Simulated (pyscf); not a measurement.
**Elimination: H₃C–CH₂–NH₂ -> methane (CH₄) + H₂C=NH**

Gas phase, singlet surface, charge 0. Bonds broken: C1–C2, N3–H9. Bonds formed: C1–H9. PySCF, gas phase, ωB97X-D3(BJ)/def2-SVP geometries. MP2 and CC: frozen core, UHF for open shells. ΔMP2 is the change of the MP2 total energy from the triple- to the quadruple-zeta basis.

Transition state (Å):

```xyz
10

C     -0.2030     1.2767     0.1418
C     -1.0738    -0.9401     0.8892
N     -0.0062    -1.2407     0.1453
H     -0.9947     0.7949    -0.4236
H     -0.2302     2.3751     0.1085
H      0.2778     0.8507     1.0140
H     -2.0431    -0.8100     0.4036
H     -1.0673    -1.1121     1.9710
H      0.2594    -0.3748    -0.4791
H      0.8152    -1.4650     0.7067
```

One imaginary mode, 835i cm⁻¹; descent along it reached the two sides named.

```json
[
 {"bond": "C1–C2", "change": "breaks", "reactant side (Å)": "1.530", "saddle": "2.496", "product side": "4.7"},
 {"bond": "N3–H9", "change": "breaks", "reactant side (Å)": "1.020", "saddle": "1.100", "product side": "2.581"},
 {"bond": "C1–H9", "change": "forms", "reactant side (Å)": "2.7", "saddle": "1.824", "product side": "1.108"}
]
```

Electronic energies relative to the reactant's lowest minimum found (kcal/mol):

```csv
level,barrier,reaction energy,reverse barrier
ωB97X-D3(BJ)/def2-TZVP,101.9,+20.9,81.0
PBE/def2-TZVP,83.3,+18.6,64.7
r²SCAN/def2-TZVP,88.5,+19.9,68.5
B3LYP-D3(BJ)/def2-TZVP,89.8,+17.3,72.5
PBE0-D3(BJ)/def2-TZVP,94.4,+23.1,71.3
M06-2X/def2-TZVP,98.0,+20.4,77.5
ωB97M-D3(BJ)/def2-TZVP,97.5,+19.2,78.3
HF/def2-TZVP,118.5,+14.1,104.4
MP2/def2-QZVPP,93.5,+21.2,72.3
CCSD/def2-TZVPP,98.9,+18.4,80.4
CCSD(T)/def2-TZVPP,91.0,+18.1,72.9
CCSD(T)/def2-TZVPP + ΔMP2(QZVPP),91.1,+18.9,72.2
```

With CCSD(T)/def2-TZVPP + ΔMP2(QZVPP) energies and thermal terms (ideal gas, 1 atm, RRHO with modes under 100 cm⁻¹ raised to 100, one conformer, R ln 2 for rigid chiral ones), in kcal/mol:

```tsv
T (K)	ΔH‡	ΔG‡	ΔH	ΔG
298	87.0	86.5	+15.2	+5.0
600	87.3	85.9	+14.9	-5.3
900	87.3	85.2	+14.1	-15.2
1200	87.1	84.5	+13.2	-24.8
```

The same reactants have a lower exit, to H₂C=CH₂ + NH₃ (barrier +71.4 kcal/mol at ωB97M-D3(BJ), against +97.5 kcal/mol here). One saddle was located; it need not be the lowest between these sides. One closed-shell reference is unstable to symmetry breaking; treat the single-reference values with care. The CCSD(T) − MP2 part came from the unnamed code, without density fitting, on the same reference.
